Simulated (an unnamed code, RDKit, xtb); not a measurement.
**C4H10O2: ranking a sample of isomers**

A sample of isomers of C4H10O2 is drawn. Aim: find which of them has the lowest free energy at 298.15 K, then its properties. The sample is small against all isomers, and the most stable one of this formula need not be in it.

Plan: many cheap relaxations first (GFN2-xTB), then density-functional screening, relaxation at B3LYP/def2-SVP, vibrations (at GFN2-xTB) and a final energy. The numbers are computed, not measured.

### 1 Candidates

Isomers were taken from a list of plausible structures; this is a sample, not all of them. That gives 10 candidates.

```
label               SMILES     spin
 c001             CC(CO)CO  singlet
 c083         CC[C@H](O)CO  singlet
 c221             COC(C)OC  singlet
 c241         COC[C@H](C)O  singlet
 c477               CCOCCO  singlet
 c505  C[C@H](O)[C@@H](C)O  singlet
 c593               COCCCO  singlet
 c616         C[C@H](O)CCO  singlet
 c730               CCOCOC  singlet
 c968         CO[C@H](C)CO  singlet
```

Candidates are built by distance geometry, with a force field where one applies, in up to four conformers (letters a to d).

### 2 Search with GFN2-xTB

All 37 starts are relaxed the same way. One of them, c221a (taken from a list of plausible isomers, embedded by distance geometry and MMFF94), in full:

Input file start.xyz:

```xyz
16
c221a
C     -1.644205     1.735503    -0.150566
C      0.639021     1.190152     0.017684
C      1.342280     2.499922    -0.525999
C      1.094948    -0.624913     1.429803
O     -0.552087     1.584146     0.691524
O      1.598793     0.635944     0.901532
H     -1.889191     0.796398    -0.667369
H     -1.484045     2.569019    -0.873138
H     -2.464409     2.028422     0.459455
H      0.458101     0.558615    -0.771537
H      1.558945     3.168794     0.262786
H      2.277313     2.188491    -0.971249
H      0.687107     2.967359    -1.254445
H      0.186918    -0.524983     2.001621
H      1.873062    -1.072198     2.032216
H      0.874338    -1.352484     0.606497
```

Run with:

```
$ xtb start.xyz --gfn 2 --opt
```

What it wrote, cut to the lines that bear on the results:

```text
* xtb version 6.7.1
[...]
          :  # basis functions                  34          :
[...]
          :  # electrons                        38          :
[...]
          :  Hamiltonian                  GFN2-xTB          :
[...]
          :  net charge                          0          :
          :  unpaired electrons                  0          :
[...]
   *** convergence criteria satisfied after 10 iterations ***
[...]
   *** GEOMETRY OPTIMIZATION CONVERGED AFTER 13 ITERATIONS ***
[...]
   *** convergence criteria satisfied after 3 iterations ***
[...]
         ::                     SUMMARY                     ::
         :::::::::::::::::::::::::::::::::::::::::::::::::::::
         :: total energy             -21.782551047421 Eh    ::
         :: gradient norm              0.000412159084 Eh/a0 ::
         :: HOMO-LUMO gap             11.580885351682 eV    ::
         ::.................................................::
         :: SCC energy               -21.991898322881 Eh    ::
         :: -> isotropic ES            0.038946133187 Eh    ::
         :: -> anisotropic ES          0.001639780301 Eh    ::
         :: -> anisotropic XC          0.001863940294 Eh    ::
         :: -> dispersion             -0.008326628662 Eh    ::
         :: repulsion energy           0.209347275460 Eh    ::
         :: add. restraining           0.000000000000 Eh    ::
         :: total charge              -0.000000000000 e     ::
         :::::::::::::::::::::::::::::::::::::::::::::::::::::
[...]
        19        2.0000           -0.4046528             -11.0112 (HOMO)
        20                          0.0209369               0.5697 (LUMO)
[...]
     #   Z          covCN         q      C6AA      α(0)
     1   6 C        3.645     0.044    20.171     6.455
     2   6 C        3.648     0.257    16.938     5.913
     3   6 C        3.752    -0.124    22.941     6.830
     4   6 C        3.652     0.039    20.226     6.459
     5   8 O        1.700    -0.330    19.525     5.966
     6   8 O        1.703    -0.307    19.114     5.903
     7   1 H        0.924     0.027     2.629     2.536
     8   1 H        0.924     0.031     2.567     2.505
     9   1 H        0.925     0.063     2.165     2.301
    10   1 H        0.921    -0.011     3.254     2.821
    11   1 H        0.925     0.068     2.113     2.273
    12   1 H        0.925     0.057     2.232     2.336
    13   1 H        0.925     0.047     2.364     2.404
    14   1 H        0.924     0.049     2.328     2.386
[...]
     #   Z sym  total        # sym  WBO       # sym  WBO       # sym  WBO
 ---------------------------------------------------------------------------
     1   6 C    3.950 --     5 O    0.996     9 H    0.979     8 H    0.977
                             7 H    0.975
     2   6 C    3.931 --     6 O    0.999     3 C    0.991     5 O    0.956
                            10 H    0.943
     3   6 C    3.993 --     2 C    0.991    13 H    0.984    12 H    0.984
                            11 H    0.984
     4   6 C    3.946 --     6 O    0.983    15 H    0.981    14 H    0.979
                            16 H    0.978
     5   8 O    2.076 --     1 C    0.996     2 C    0.956
     6   8 O    2.096 --     2 C    0.999     4 C    0.983
     7   1 H    0.999 --     1 C    0.975
     8   1 H    0.999 --     1 C    0.977
     9   1 H    0.996 --     1 C    0.979
[...]
molecular dipole:
                 x           y           z       tot (Debye)
 q only:       -0.308      -0.124      -0.455
   full:       -0.468      -0.215      -0.691       2.192
molecular quadrupole (traceless):
[...]
          | TOTAL ENERGY              -21.782551047421 Eh   |
          | GRADIENT NORM               0.000412159084 Eh/α |
          | HOMO-LUMO GAP              11.580885351682 eV   |
           -------------------------------------------------
[...]
```

### 3 What the search left

37 of the 37 relaxations converged. 37 distinct structures remain, the lowest 22 here:

```
label  start         SMILES after     spin  energy (kcal/mol)
c505c  drawn  C[C@H](O)[C@@H](C)O  singlet                0.0
c505a  drawn  C[C@H](O)[C@@H](C)O  singlet                0.5
c505b  drawn  C[C@H](O)[C@@H](C)O  singlet                1.0
c616a  drawn         C[C@H](O)CCO  singlet                1.1
c083c  drawn         CC[C@H](O)CO  singlet                1.4
c616d  drawn         C[C@H](O)CCO  singlet                1.7
c001a  drawn             CC(CO)CO  singlet                1.7
c730c  drawn               CCOCOC  singlet                1.8
c616b  drawn         C[C@H](O)CCO  singlet                2.1
c730a  drawn               CCOCOC  singlet                2.1
c001b  drawn             CC(CO)CO  singlet                2.3
c083b  drawn         CC[C@H](O)CO  singlet                2.6
c083a  drawn         CC[C@H](O)CO  singlet                2.8
c083d  drawn         CC[C@H](O)CO  singlet                3.4
c241a  drawn         COC[C@H](C)O  singlet                3.7
c221a  drawn             COC(C)OC  singlet                3.9
c221c  drawn             COC(C)OC  singlet                4.3
c968a  drawn         CO[C@H](C)CO  singlet                4.5
c001c  drawn             CC(CO)CO  singlet                4.7
c241b  drawn         COC[C@H](C)O  singlet                4.8
c968b  drawn         CO[C@H](C)CO  singlet                4.9
c730d  drawn               CCOCOC  singlet                5.4
```

### 4 Screening with a density functional

A choice of the minima (the low ones first, few conformers of a pattern, up to a cap) and the lowest that fell apart get a single point at r2SCAN-D4/def2-SVP on the tight-binding geometry, and one at HF/STO-3G for comparison. The lowest singlets are also tried as triplets at the same geometry (label ending in t). Within 60 kcal/mol but not screened, among others: c505b, c616b, c083a, c083d, c001c, c730d, c593c, c616c, c241c, c593a and 11 more. The first, c505c:

Input file input.yaml:

```yaml
crystal:
  periodic: [false, false, false]
  atoms:
    - {symbol: C, position_ang: [-1.954941, -0.818271, 0.753930]}
    - {symbol: C, position_ang: [-0.956686, -1.217494, -0.328615]}
    - {symbol: C, position_ang: [0.493954, -1.017268, 0.160883]}
    - {symbol: C, position_ang: [1.490446, -1.359749, -0.943594]}
    - {symbol: O, position_ang: [-1.159073, -2.543234, -0.762325]}
    - {symbol: O, position_ang: [0.619117, 0.325812, 0.580392]}
    - {symbol: H, position_ang: [-2.969922, -0.937394, 0.383836]}
    - {symbol: H, position_ang: [-1.824088, -1.445167, 1.635355]}
    - {symbol: H, position_ang: [-1.790657, 0.217068, 1.034171]}
    - {symbol: H, position_ang: [-1.106994, -0.597142, -1.217430]}
    - {symbol: H, position_ang: [-1.145665, -3.119950, 0.010965]}
    - {symbol: H, position_ang: [0.663214, -1.689403, 1.023210]}
    - {symbol: H, position_ang: [1.273967, -2.347873, -1.339466]}
    - {symbol: H, position_ang: [1.403377, -0.634913, -1.749740]}
    - {symbol: H, position_ang: [2.510172, -1.345527, -0.561633]}
    - {symbol: H, position_ang: [1.553871, 0.516093, 0.714222]}
basis:
  gaussian:
    orbitals: def2-SVP
output:
  orbitals: {seedname: orbitals}
hamiltonian:
  xc: r2scan
  dispersion: d4
scf:
  lower_state_search: off
```

Run with:

```
$ dft run input.yaml --threads 2 --pin off --max-ram 5220MiB --events-out events.jsonl --progress --plain --runs-dir runs
```

What it wrote, cut to the lines that bear on the results:

```text
Warning: RAYON_NUM_THREADS=2 ignored (pool sized by the plan → 2); use --threads N
Functional definition: r2SCAN
  name "r2SCAN"
[...]
1498 factors; their error is unknown
[...]
mean field -8394.08756640 eV, -308.4770283482 hartree, gradient 4.5e-6 eV, S^2 0.000000; 0 other end points of the search recorded, 0 dependent functions left out
reference -8394.08757724 eV, -308.4770287465 hartree; 25, 25 occupied and 109, 109 virtual orbitals, 1498 factors
Total energy: -8394.16781597 eV, -308.4799774656 hartree
Checks for a lower state left out: stability, starts, cluster_reference, orbital_swaps, neighbouring_geometries, increment
```

It took 1.8 s on 2 threads of Intel Xeon Platinum 8488C (Sapphire Rapids), shared host; peak memory 0.18 GiB.

Relative energies in kcal/mol, each column from its lowest structure that stays in one piece:

```
 label               SMILES     spin  GFN2-xTB  HF/STO-3G  r2SCAN-D4/def2-SVP
 c505a  C[C@H](O)[C@@H](C)O  singlet       0.5        6.4                 0.0
 c505c  C[C@H](O)[C@@H](C)O  singlet       0.0        7.5                 2.4
 c616a         C[C@H](O)CCO  singlet       1.1        6.4                 2.5
 c083c         CC[C@H](O)CO  singlet       1.4        7.9                 4.1
 c083b         CC[C@H](O)CO  singlet       2.6        8.4                 4.3
 c001b             CC(CO)CO  singlet       2.3        8.8                 4.9
 c001a             CC(CO)CO  singlet       1.7        8.1                 5.4
 c616d         C[C@H](O)CCO  singlet       1.7        9.1                 5.4
 c241a         COC[C@H](C)O  singlet       3.7        4.9                11.7
 c968a         CO[C@H](C)CO  singlet       4.5        5.8                12.2
 c968b         CO[C@H](C)CO  singlet       4.9        6.4                12.5
 c241b         COC[C@H](C)O  singlet       4.8        6.7                14.0
 c221a             COC(C)OC  singlet       3.9        0.7                15.3
 c730c               CCOCOC  singlet       1.8        0.5                15.6
 c730a               CCOCOC  singlet       2.1        0.0                15.7
 c221c             COC(C)OC  singlet       4.3        2.2                18.3
c616at         C[C@H](O)CCO  triplet         –          –               161.1
c505at  C[C@H](O)[C@@H](C)O  triplet         –          –               164.2
```

Measured from c505a, GFN2-xTB misplaces c221c by 15 kcal/mol against r2SCAN-D4/def2-SVP, so minima dropped on its energies alone could hide the lowest isomer.

### 5 Relaxing the best candidates

7 candidates are relaxed at B3LYP/def2-SVP (chosen among the lowest in one piece, one conformer a pattern). The first, c505a:

Input file input.yaml:

```yaml
basis:
  gaussian: {orbitals: def2-SVP}
crystal:
  periodic: [false, false, false]
  atoms:
    - symbol: C
      position_ang: [0.874724, -0.807299, -0.048244]
    - symbol: C
      position_ang: [0.105696, 0.506109, -0.068596]
    - symbol: C
      position_ang: [-0.063503, 1.086513, -1.488841]
    - symbol: C
      position_ang: [-0.835171, 0.151939, -2.415683]
    - symbol: O
      position_ang: [-1.155436, 0.295822, 0.520441]
    - symbol: O
      position_ang: [-0.754714, 2.312923, -1.302625]
    - symbol: H
      position_ang: [1.065057, -1.093663, 0.981886]
    - symbol: H
      position_ang: [0.284343, -1.590227, -0.514423]
    - symbol: H
      position_ang: [1.821067, -0.700742, -0.570952]
    - symbol: H
      position_ang: [0.660171, 1.261952, 0.513862]
    - symbol: H
      position_ang: [-1.658866, 1.109541, 0.391262]
    - symbol: H
      position_ang: [0.934956, 1.288214, -1.908841]
    - symbol: H
      position_ang: [-0.234348, -0.718150, -2.660276]
    - symbol: H
      position_ang: [-1.090051, 0.665666, -3.341860]
    - symbol: H
      position_ang: [-1.751697, -0.173831, -1.928825]
    - symbol: H
      position_ang: [-0.974471, 2.680370, -2.164680]
relax: {f_tol: 0.006}
scf: {lower_state_search: "off"}
hamiltonian: {xc: {name: B3LYP}}
```

Run with:

```
$ dft run input.yaml --threads 2 --pin off --max-ram 5220MiB --events-out events.jsonl --progress --plain --runs-dir runs
```

What it wrote, cut to the lines that bear on the results:

```text
Warning: RAYON_NUM_THREADS=2 ignored (pool sized by the plan → 2); use --threads N
[...]
Functional definition: B3LYP
  name "B3LYP"
[...]
1505 factors; integrals over basis functions are off by at most 3.1e-4 eV
[...]
mean field -8399.05970181 eV, -308.6597509543 hartree, gradient 1.1e-6 eV, S^2 0.000000; 0 other end points of the search recorded, 0 dependent functions left out
[...]
reference -8399.05993818 eV, -308.6597596408 hartree; 25, 25 occupied and 109, 109 virtual orbitals, 1505 factors
relax step   1: F+E_penalty+E_count = -8399.05970181 eV  Δ(F+E_penalty+E_count) = +0.000e0 eV  max|allowed force component| = 5.800e-1 eV/Å  Δτ_max = 0.0000 Å  (16 SCF iters, accepted)
[...]
relax step   6: F+E_penalty+E_count = -8399.10065917 eV  Δ(F+E_penalty+E_count) = -6.206e-5 eV  max|allowed force component| = 8.892e-3 eV/Å  Δτ_max = 0.0121 Å  (13 SCF iters, accepted)
[...]
Atom 7 at     0.302052    -1.611029    -0.528569 Å, force     0.000141    -0.000027     0.000092 eV/Å
Atom 8 at     1.861500    -0.729259    -0.507484 Å, force    -0.000198    -0.000094     0.000124 eV/Å
Atom 9 at     0.714573     1.268936     0.476925 Å, force    -0.000213    -0.000385     0.000030 eV/Å
Atom 10 at    -1.615271     1.158316     0.391896 Å, force     0.000050     0.000375    -0.000493 eV/Å
Atom 11 at     0.933383     1.302807    -1.913099 Å, force    -0.000538    -0.000053    -0.000209 eV/Å
Atom 12 at    -0.250712    -0.738653    -2.685572 Å, force    -0.000004     0.000256    -0.000164 eV/Å
Atom 13 at    -1.046548     0.680729    -3.391994 Å, force     0.000211     0.000204     0.000154 eV/Å
Atom 14 at    -1.782780    -0.145922    -1.983443 Å, force     0.000051     0.000247     0.000054 eV/Å
Atom 15 at    -1.088539     2.640079    -2.121537 Å, force    -0.002012     0.002231    -0.003946 eV/Å
Dipole moment:     0.099712     0.143707    -0.463750 e Å
Checks for a lower state left out: stability, starts, cluster_reference, orbital_swaps, neighbouring_geometries, increment
```

It took 21 s on 2 threads of Intel Xeon Platinum 8488C (Sapphire Rapids), shared host; peak memory 0.34 GiB.

Energy change by step (eV): 0.0000, -0.0350, -0.0399, -0.0405, -0.0409, -0.0410, -0.0410.

After the run. Bond lengths: C1–C2 1.520 Å, C2–C3 1.540 Å, C3–C4 1.525 Å, C2–O5 1.414 Å, C3–O6 1.428 Å, C1–H7 1.100 Å, C1–H8 1.101 Å, C1–H9 1.102 Å, C2–H10 1.111 Å, O5–H11 0.970 Å, C3–H12 1.110 Å, C4–H13 1.101 Å, C4–H14 1.104 Å, C4–H15 1.100 Å, O6–H16 0.965 Å. Some angles: C1–C2–C3 114.5°, C1–C2–O5 108.4°, C3–C2–O5 109.7°, C2–C3–C4 114.2°, C2–C3–O6 103.9°, C4–C3–O6 111.0°, C1–C2–H10 108.6°, C3–C2–H10 105.5°, O5–C2–H10 110.0°, C2–C1–H7 109.6°.

### 6 After refinement

```
label     spin  r2SCAN-D4/def2-SVP (kcal/mol)  B3LYP/def2-SVP, relaxed (kcal/mol)  time
c505a  singlet                            0.0                                 0.0  21 s
c616a  singlet                            2.5                                 1.3  22 s
c083c  singlet                            4.1                                 2.8  17 s
c001b  singlet                            4.9                                 4.4  27 s
c241a  singlet                           11.7                                 9.3  22 s
c968a  singlet                           12.2                                 9.8  23 s
c221a  singlet                           15.3                                12.2  26 s
```

c505a: Bond lengths: C1–C2 1.520 Å, C2–C3 1.540 Å, C3–C4 1.525 Å, C2–O5 1.414 Å, C3–O6 1.428 Å, C1–H7 1.100 Å, C1–H8 1.101 Å, C1–H9 1.102 Å, C2–H10 1.111 Å, O5–H11 0.970 Å, C3–H12 1.110 Å, C4–H13 1.101 Å, C4–H14 1.104 Å, C4–H15 1.100 Å, O6–H16 0.965 Å. Some angles: C1–C2–C3 114.5°, C1–C2–O5 108.4°, C3–C2–O5 109.7°, C2–C3–C4 114.2°, C2–C3–O6 103.9°, C4–C3–O6 111.0°, C1–C2–H10 108.6°, C3–C2–H10 105.5°, O5–C2–H10 110.0°, C2–C1–H7 109.6°.

c616a: Bond lengths: C1–C2 1.523 Å, C2–C3 1.537 Å, C3–C4 1.528 Å, C2–O5 1.415 Å, C4–O6 1.427 Å, C1–H7 1.100 Å, C1–H8 1.101 Å, C1–H9 1.102 Å, C2–H10 1.114 Å, O5–H11 0.972 Å, C3–H12 1.107 Å, C3–H13 1.105 Å, C4–H14 1.107 Å, C4–H15 1.103 Å, O6–H16 0.968 Å. Some angles: C1–C2–C3 112.5°, C1–C2–O5 107.4°, C3–C2–O5 111.3°, C2–C3–C4 113.9°, C3–C4–O6 113.3°, C1–C2–H10 108.1°, C3–C2–H10 107.3°, O5–C2–H10 110.1°, C2–C1–H7 109.8°, C2–C1–H8 111.5°.

c083c: Bond lengths: C1–C2 1.529 Å, C2–C3 1.528 Å, C3–C4 1.530 Å, C3–O5 1.431 Å, C4–O6 1.404 Å, C1–H7 1.101 Å, C1–H8 1.101 Å, C1–H9 1.102 Å, C2–H10 1.104 Å, C2–H11 1.108 Å, C3–H12 1.104 Å, O5–H13 0.969 Å, C4–H14 1.115 Å, C4–H15 1.103 Å, O6–H16 0.971 Å. Some angles: C1–C2–C3 113.6°, C2–C3–C4 113.8°, C2–C3–O5 112.3°, C4–C3–O5 108.5°, C3–C4–O6 111.0°, C1–C2–H10 110.2°, C1–C2–H11 110.0°, C3–C2–H10 108.5°, C3–C2–H11 108.6°, C2–C1–H7 110.8°.

c001b: Bond lengths: C1–C2 1.534 Å, C2–C3 1.541 Å, C2–C4 1.537 Å, C3–O5 1.409 Å, C4–O6 1.428 Å, C1–H7 1.101 Å, C1–H8 1.101 Å, C1–H9 1.103 Å, C2–H10 1.107 Å, C3–H11 1.112 Å, C3–H12 1.104 Å, O5–H13 0.972 Å, C4–H14 1.107 Å, C4–H15 1.102 Å, O6–H16 0.967 Å. Some angles: C1–C2–C3 111.7°, C1–C2–C4 112.2°, C3–C2–C4 110.9°, C2–C3–O5 113.2°, C2–C4–O6 113.4°, C1–C2–H10 108.6°, C3–C2–H10 107.1°, C4–C2–H10 106.0°, C2–C1–H7 110.8°, C2–C1–H8 111.0°.

### 7 Are they minima? Harmonic frequencies

The lowest few in one piece go on as finalists. In this search the thermal terms come from GFN2-xTB at its own nearest minimum. The first, c505a:

Input file start.xyz:

```xyz
16
c505a
C      0.873419    -0.814375    -0.027892
C      0.124151     0.507230    -0.075129
C     -0.068866     1.082187    -1.491084
C     -0.831338     0.163943    -2.440975
O     -1.134620     0.329908     0.544158
O     -0.784580     2.298471    -1.271617
H      1.021933    -1.118229     1.019022
H      0.302052    -1.611029    -0.528569
H      1.861500    -0.729259    -0.507484
H      0.714573     1.268936     0.476925
H     -1.615271     1.158316     0.391896
H      0.933383     1.302807    -1.913099
H     -0.250712    -0.738653    -2.685572
H     -1.046548     0.680729    -3.391994
H     -1.782780    -0.145922    -1.983443
H     -1.088539     2.640079    -2.121537
```

Run with:

```
$ xtb start.xyz --gfn 2 --ohess tight
```

What it wrote, cut to the lines that bear on the results:

```text
* xtb version 6.7.1
[...]
          :  # basis functions                  34          :
[...]
          :  # electrons                        38          :
[...]
          :  Hamiltonian                  GFN2-xTB          :
[...]
          :  net charge                          0          :
          :  unpaired electrons                  0          :
[...]
   *** convergence criteria satisfied after 10 iterations ***
[...]
   *** GEOMETRY OPTIMIZATION CONVERGED AFTER 9 ITERATIONS ***
[...]
   *** convergence criteria satisfied after 3 iterations ***
[...]
         ::                     SUMMARY                     ::
         :::::::::::::::::::::::::::::::::::::::::::::::::::::
         :: total energy             -21.787957026177 Eh    ::
         :: gradient norm              0.000132136181 Eh/a0 ::
         :: HOMO-LUMO gap             11.547812091827 eV    ::
         ::.................................................::
         :: SCC energy               -22.008733417147 Eh    ::
         :: -> isotropic ES            0.051131227850 Eh    ::
         :: -> anisotropic ES          0.002284232493 Eh    ::
         :: -> anisotropic XC          0.002512510232 Eh    ::
         :: -> dispersion             -0.008794127731 Eh    ::
         :: repulsion energy           0.220776390969 Eh    ::
         :: add. restraining           0.000000000000 Eh    ::
         :: total charge               0.000000000000 e     ::
         :::::::::::::::::::::::::::::::::::::::::::::::::::::
[...]
        19        2.0000           -0.3992016             -10.8628 (HOMO)
        20                          0.0251727               0.6850 (LUMO)
[...]
molecular dipole:
                 x           y           z       tot (Debye)
 q only:        0.168       0.024      -0.691
   full:        0.226       0.253      -1.027       2.749
molecular quadrupole (traceless):
[...]
          | TOTAL ENERGY              -21.787957026177 Eh   |
          | TOTAL ENTHALPY            -21.641566033067 Eh   |
          | TOTAL FREE ENERGY         -21.681486974863 Eh   |
          | GRADIENT NORM               0.000132152126 Eh/α |
[...]
```

### 8 Zero-point energy and free-energy terms

As xtb prints them, at 298.15 K, with its own treatment of low modes:

```
label               SMILES     spin  lowest mode (cm⁻¹)  zero-point (kcal/mol)  G − E (kcal/mol)
c505a  C[C@H](O)[C@@H](C)O  singlet                  90                   86.3              66.8
c616a         C[C@H](O)CCO  singlet                  85                   86.8              67.4
c083c         CC[C@H](O)CO  singlet                  88                   86.6              66.9
c001b             CC(CO)CO  singlet                 123                   87.1              67.8
c241a         COC[C@H](C)O  singlet                  79                   86.2              66.3
c968a         CO[C@H](C)CO  singlet                  74                   86.2              66.2
c221a             COC(C)OC  singlet                  55                   85.5              65.3
```

[end of part 1 of 2]
